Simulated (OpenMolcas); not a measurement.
**C2H5Si (SMILES [H]/[C]=C/[SiH3]) in OpenMolcas**

Aim: a single-point energy of C2H5Si.

The results are computed with OpenMolcas 26.06.

### Step 1. The structure to begin with

C2H5Si has 8 atoms, charge 0, and is taken as a doublet. As SMILES, `[H]/[C]=C/[SiH3]`. The coordinates come from a GFN2-xTB relaxation.

Bond lengths: C1–C2 1.276 Å, C2–Si3 1.927 Å, C1–H4 1.051 Å, C2–H5 1.093 Å, Si3–H6 1.464 Å, Si3–H7 1.462 Å, Si3–H8 1.462 Å. Angles: C1–C2–Si3 121.9°, C1–C2–H5 124.4°, Si3–C2–H5 113.7°, C2–C1–H4 173.6°, C2–Si3–H6 108.2°, C2–Si3–H7 108.6°, C2–Si3–H8 108.5°, H6–Si3–H7 110.3°, H6–Si3–H8 110.4°, H7–Si3–H8 110.7°.

### Step 2. The run

File geom.xyz:

```xyz
8

C     -0.910250     0.295780    -1.433290
C     -0.257560     0.714530    -0.419570
Si     0.537630    -0.495690     0.851580
H     -1.463840     0.063610    -2.295680
H     -0.096540     1.769410    -0.182290
H      1.233190     0.299280     1.865610
H      1.483010    -1.359270     0.146110
H     -0.525640    -1.287650     1.467530
```

File mol.inp:

```
&gateway
 coord
 geom.xyz
 basis
 ANO-XS-VDZP
 group
 NoSym
 rf-input
 PCM-Model
 Solvent=dmso-d6
 End of RF-Input

&seward
 relativistic
 R08O02
 expert

&scf
 uhf
 spin
 2
 prorbitals
 1 1

&rasscf
 fileorb
 $Project.UnaOrb
 spin
 2
 nactel
 1 0 0
 inactive
 15
 ras2
 1
 outorbitals
 Canonical
 orblisting
 Few

&motra
 jobiph
 frozen
 7

&ccsdt
 cct
 triples
 3
 iterations
 50
 extrapolation
 5 4
```

Command:

```
export MOLCAS_MEM=1860
pymolcas mol.inp > mol.log
```

What it wrote:

```text
--- Start Module: gateway ---

                                              &GATEWAY

                       available to each process: 1.9 GB of memory, 1 thread

  Unrecognized solvent: dmso-d6
 Allowed solvents are:
 WATER
 ACETONITRILE
 METHANOL
 ETHANOL
 ISOQUINOLINE
 QUINOLINE
 CHLOROFORM
 ETHYLETHER
 METHYLENECHLORIDE
 DICHLOROETHANE
 CARBONTETRACHLORIDE
 BENZENE
 TOLUENE
 CHLOROBENZENE
 NITROMETHANE
 HEPTANE
 CYCLOHEXANE
 ANILINE
 ACETONE
 TETRAHYDROFURAN
 DIMETHYLSULFOXIDE
 ARGON
 KRYPTON
 XENON

--- Stop Module: gateway /rc=-6 ---

.########################.
.# Non-zero return code #.
.########################.

    Timing: Wall=0.04 User=0.02 System=0.01
```

Wall time 0.28 s (1 thread of Arm Neoverse V2, shared host).

### Step 3. What went wrong

The program stopped with an error.

The telling line is `Unrecognized solvent: dmso-d6`. Cause: the input names a solvent that the program doesn't know.
